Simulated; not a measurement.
C4H7Cl can be A, `C=C(Cl)CC`, or B, `CC(C)=CCl`.

Program: an electronic-structure code. Geometries: PBE0-D4/def2-TZVP. ΔE: electronic, gas phase. CCSD(T)/CBS is the MP2 limit (def2-TZVPP, def2-QZVPP) plus CCSD(T) − MP2 in def2-TZVPP, frozen cores. DFT in def2-TZVPP. One conformer a species, not always the lowest.

Which isomer does CCSD(T)/CBS put lower? Give the gap. (An estimate is asked.)

The program gave: B, by 5.8 kJ/mol.

Give E(B) − E(A) in kJ/mol with B2PLYP, PBE0-D4, CCSD(T)/def2-TZVPP, PBE-D4, MP2/def2-TZVPP, CCSD/def2-TZVPP, HF/def2-TZVPP. (An estimate is asked.)

The program gave: B2PLYP -7.8, PBE0-D4 -10.1, CCSD(T)/def2-TZVPP -6.0, PBE-D4 -10.6, MP2/def2-TZVPP -6.1, CCSD/def2-TZVPP -5.9, HF/def2-TZVPP -5.3. None reverses the order clearly.

Largest T1 diagnostic: 0.010.

Wall times of runs on species here: CCSD(T)/def2-TZVPP single point (2 runs), 2.8 to 3 min each. They ran on 4 threads of Arm Neoverse V1 or Arm Neoverse V2. Shared hosts; development build.
